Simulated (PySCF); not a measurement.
Compound: C3H5N3.
Cartesian coordinates in Å at the GFN2-xTB level; atoms count from 1:
```xyz
11
C3H5N3 angstrom
C     -1.426    0.096   -0.428
C     -0.008    0.047   -0.005
C      0.922    1.023    0.286
N      2.080    0.422    0.624
N      1.935   -0.842    0.565
N      0.684   -1.105    0.188
H     -1.748    1.130   -0.510
H     -1.556   -0.390   -1.394
H     -2.061   -0.412    0.299
H      0.824    2.088    0.270
H      0.359   -2.053    0.080
```

A PySCF run (density fitting, gas phase, GFN2-xTB geometry) gave HOMO -5.54 eV, LUMO -0.73 eV, dipole 4.80 D and E = -281.137 Eh.

Question: Which of these levels was it?
A. PBE0/pcSseg-1
B. PBE0/cc-pVDZ
C. wB97X-D/def2-SVPD
D. B97-D/def2-SVP
E. mPW1PW91/def2-SVP

Answer: D. It is B97-D/def2-SVP. All candidates on this geometry:

```json
{"level and settings": "B97-D/def2-SVP, fitting basis def2-qzvpp-jkfit", "kind": "GGA", "basis functions": "109", "SCF cycles": "11", "E (Eh)": "-281.1368", "HOMO (eV)": "-5.54", "LUMO (eV)": "-0.73", "dipole (D)": "4.80"}
{"level and settings": "PBE0/pcSseg-1", "kind": "global hybrid", "basis functions": "127", "SCF cycles": "14", "E (Eh)": "-281.1910", "HOMO (eV)": "-7.36", "LUMO (eV)": "0.06", "dipole (D)": "5.04"}
{"level and settings": "mPW1PW91/def2-SVP, fitting basis def2-universal-jkfit, start guess sap", "kind": "global hybrid", "basis functions": "109", "SCF cycles": "13", "E (Eh)": "-281.2716", "HOMO (eV)": "-7.26", "LUMO (eV)": "0.17", "dipole (D)": "4.97"}
{"level and settings": "PBE0/cc-pVDZ", "kind": "global hybrid", "basis functions": "109", "SCF cycles": "14", "E (Eh)": "-281.2472", "HOMO (eV)": "-7.12", "LUMO (eV)": "0.35", "dipole (D)": "4.78"}
{"level and settings": "wB97X-D/def2-SVPD", "kind": "range-separated hybrid", "basis functions": "160", "SCF cycles": "14", "E (Eh)": "-281.2563", "HOMO (eV)": "-9.22", "LUMO (eV)": "1.76", "dipole (D)": "5.08"}
```

The nearest other candidate, by the summed differences of HOMO and LUMO, is PBE0/pcSseg-1: its HOMO differs by -1.82 eV and its LUMO by +0.79 eV. B97-D and wB97X-D ran without the empirical dispersion term, which would shift the total energy alone. Cycle counts include a coarse-grid stage where the run had one.

Wall times with 11 atoms in the input: PBE0/pcSseg-1 NMR shielding, 9.7 s; mPW1PW91/def2-SVP NMR shielding, 14 s; TDDFT wB97X-D/def2-SVPD, 17 s; PBE0/cc-pVDZ NMR shielding, 18 s; B97-D/def2-SVP NMR shielding, 20 s. They ran on one thread of various AMD EPYC, Arm Neoverse and Intel Xeon processors. The times give a sense of scale, and aren't a controlled comparison. The hosts were shared, so the times are rough.
